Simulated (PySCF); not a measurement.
Ranking problems on computed properties.

Each SMILES stands for a single optimised conformer of the isolated species (atoms past krypton carry core potentials, spin–orbit coupling is left out). Electronic properties by PySCF.

The conformers computed, where there is a choice (atom-mapped SMILES and torsion angles):
- `[CH3:1][CH2:2][O:3][CH2:4][CH2:5][Cl:6]`: C1–C2–O3–C4 73°, C2–O3–C4–C5 170°, O3–C4–C5–Cl6 178°
- `[CH3:1][SiH2:2][N:3]([CH3:4])[CH3:5]`: C1–Si2–N3–C4 -46°
- `[Cl:1][CH2:2][C:3]([Cl:4])([Cl:5])[Cl:6]`: Cl1–C2–C3–Cl4 -61°
- `[CH3:1][C@H:2]([C:3]#[N:4])[CH:5]=[O:6]`: C1–C2–C5–O6 -95°
- `[F:1][CH:2]([F:3])[O:4][BH:5][O:6][C:7]([F:8])([F:9])[F:10]`: F1–C2–O4–B5 -166°, C2–O4–B5–O6 2°, O4–B5–O6–C7 -179°, B5–O6–C7–F8 -59°
- `[CH3:1][Ge@@H:2]([GeH3:3])[CH2:4][SiH3:5]`: C1–Ge2–C4–Si5 -58°

(1) Rank by electronic spatial extent ⟨r²⟩ about the centre of nuclear charge, highest first (CAM-B3LYP/def2-SVPD at PBE0-D3(BJ)/def2-SVP geometries).
A. `C[C@@H](C=O)C#N`
B. `ClCC(Cl)(Cl)Cl`
C. `FC(F)OBOC(F)(F)F`
D. `[CH3][Ge@@H]([GeH3])[CH2][SiH3]`
E. `Cl/C=C/Cl`
F. `CCOCCCl`
G. `B[AsH2]`
H. `C[SiH2]N(C)C`

(2) Give the two extremes of that set in Å².

(3) Rank by smallest rotational constant, lowest first (PBE0-D3(BJ)/def2-SVP).
A. `FC(F)OBOC(F)(F)F`
B. `CCOCCCl`
C. `[CH3][Ge@@H]([GeH3])[CH2][SiH3]`
D. `B[AsH2]`

(4) Give the two extremes of that set in cm⁻¹.

(5) Rank by static isotropic polarisability, lowest first (CAM-B3LYP/def2-SVPD at PBE0-D3(BJ)/def2-SVP geometries).
A. `ClCC(Cl)(Cl)Cl`
B. `[NH]=[Mo](=[NH])([OH])[OH]`
C. `C[SiH2]N(C)C`
D. `C[Si](C)(C)N`
E. `CCOCCCl`
F. `C[C@H](C#N)C=O`
G. `FC(F)OBOC(F)(F)F`

(6) By how much do the two ends of that ranking differ?

(7) Rank by HOMO energy, highest first (CAM-B3LYP/def2-SVPD at PBE0-D3(BJ)/def2-SVP geometries).
A. `[CH3][Ge@@H]([GeH3])[CH2][SiH3]`
B. `C[Si](C)(C)N`
C. `C(OBOC(F)(F)F)(F)F`
D. `Cl/C=C/Cl`
E. `ClCC(Cl)(Cl)Cl`
F. `CCOCCCl`
G. `C[SiH2]N(C)C`

(8) Give the two extremes of that set in hartree.

(9) Rank by dipole moment, lowest first (CAM-B3LYP/def2-SVPD at PBE0-D3(BJ)/def2-SVP geometries).
A. `C[C@H](C#N)C=O`
B. `C[SiH2]N(C)C`
C. `Cl/C=C/Cl`
D. `B[AsH2]`
E. `FC(F)OBOC(F)(F)F`
F. `[CH3][Ge@@H]([GeH3])[CH2][SiH3]`
G. `ClCC(Cl)(Cl)Cl`

(10) Rank by lowest singlet excitation, highest first (TDDFT CAM-B3LYP/def2-SVPD at PBE0-D3(BJ)/def2-SVP geometries).
A. `C[C@H](C#N)C=O`
B. `C(Cl)(Cl)(Cl)CCl`
C. `C[SiH2]N(C)C`
D. `B[AsH2]`
E. `FC(F)OBOC(F)(F)F`

Answers

(1) C (1753 bohr²), D (1600 bohr²), B (1211 bohr²), F (1198 bohr²), H (694 bohr²), E (681 bohr²), A (613 bohr²), G (185 bohr²).

(2) `B[AsH2]`: 52 Å²; `FC(F)OBOC(F)(F)F`: 491 Å².

(3) A (0.574 GHz), C (0.738 GHz), B (0.935 GHz), D (9.383 GHz).

(4) `FC(F)OBOC(F)(F)F`: 0.0192 cm⁻¹; `B[AsH2]`: 0.3130 cm⁻¹.

(5) G (50.6 au), F (54.2 au), B (65.1 au), E (70.0 au), D (72.1 au), C (74.4 au), A (79.6 au).

(6) By 29.0 au, between `ClCC(Cl)(Cl)Cl` and `FC(F)OBOC(F)(F)F`.

(7) G (-7.58 eV), B (-8.46 eV), D (-8.75 eV), A (-8.97 eV), F (-9.21 eV), E (-10.33 eV), C (-12.06 eV).

(8) `FC(F)OBOC(F)(F)F`: -0.443 Eh; `C[SiH2]N(C)C`: -0.278 Eh.

(9) C (0.00 D), D (0.46 D), B (0.75 D), F (0.99 D), E (1.20 D), G (1.43 D), A (2.81 D).

(10) E (8.37 eV), B (6.55 eV), C (5.84 eV), D (4.46 eV), A (4.28 eV).

Wall times with 6 to 17 atoms in the input: PBE0-D3(BJ)/def2-SVP geometry optimisation (4 runs), 5.8 s to 2.9 min each; TDDFT CAM-B3LYP/def2-SVPD (10 runs), 10 s to 13 min each. They ran on one thread of various AMD EPYC, Arm Neoverse and Intel Xeon processors (where recorded). Each time covers all that its run computed. Some hosts were shared, so the times are rough.
